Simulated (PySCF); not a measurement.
Compound: C2HClN2S.
Structure used (GFN2-xTB), in Å, numbered top down from 1:
```
atom  x, y, z in Å
Cl1    2.594   -0.141   -0.662
C2     1.000    0.052   -0.168
N3     0.156   -0.915   -0.009
C4    -1.025   -0.411    0.391
N5    -1.137    0.876    0.546
S6     0.272    1.610    0.196
H7    -1.857   -1.064    0.578
```

Method: TDDFT wB97X-D/def2-SVPD, vertical, gas phase, core orbitals frozen in the response (PySCF 2.14.0, density-fitted response routines).

Transition dipole moments from the ground state, in atomic units and in the frame of the coordinates above (overall signs are arbitrary), for the states with f of 0.002 or more among the lowest 6:

```json
{"state": "S1", "E (hartree)": "0.1954", "μx": "0.035", "μy": "-0.011", "μz": "0.119"}
{"state": "S2", "E (hartree)": "0.2049", "μx": "0.552", "μy": "-0.711", "μz": "-0.232"}
{"state": "S5", "E (hartree)": "0.2387", "μx": "-0.590", "μy": "-0.297", "μz": "0.148"}
{"state": "S6", "E (hartree)": "0.2604", "μx": "-0.063", "μy": "0.121", "μz": "0.030"}
```

Question: Work out the oscillator strengths.

Answer: f = (2/3) ΔE |μ|² with ΔE in hartree (27.2114 eV).

```csv
state,|μ|² (au),|μ| (D),f
S1,0.015,0.32,0.002
S2,0.863,2.36,0.118
S5,0.458,1.72,0.073
S6,0.020,0.36,0.003
```

Question: Label these states by symmetry in Cs.

Answer: The ground state is totally symmetric, so the direction of μ fixes the label. Polarised normal to the mirror plane, so A″: S1. Polarised in the mirror plane, so A′: S2, S5 and S6.

Question: Which bond between heavy atoms lies closest to the direction of the S2 transition dipole?

Answer: C2–S6, at 13° from it; next N3–C4 at 28°.

Question: What angle do the transition dipoles of S2 and S5 make?

Answer: |cos θ| = |μa·μb| / (|μa| |μb|) = 0.24, so θ ≈ 76° (taken between 0 and 90°, since the signs are arbitrary).

Question: How is the summed strength of these states shared among x, y and z?

Answer: (2/3) Σ ΔE μα² gives 0.098 for x, 0.086 for y and 0.013 for z, 0.196 in all.

Question: What peak molar absorption coefficient would the strongest computed level give as a lone Gaussian band 0.5 eV wide at half height?

Answer: ε(max) = 2.175×10⁸ f / FWHM, with the width in cm⁻¹. S2: 2.175×10⁸ × 0.1179 / 4033 ≈ 6400 L mol⁻¹ cm⁻¹.

Cost: the TDDFT wB97X-D/def2-SVPD run behind this (7 atoms in its input) needed 25 s of wall time on one thread of Arm Neoverse N1, with a peak memory of 0.6 GiB. The host was shared with other jobs, which can slow a run.
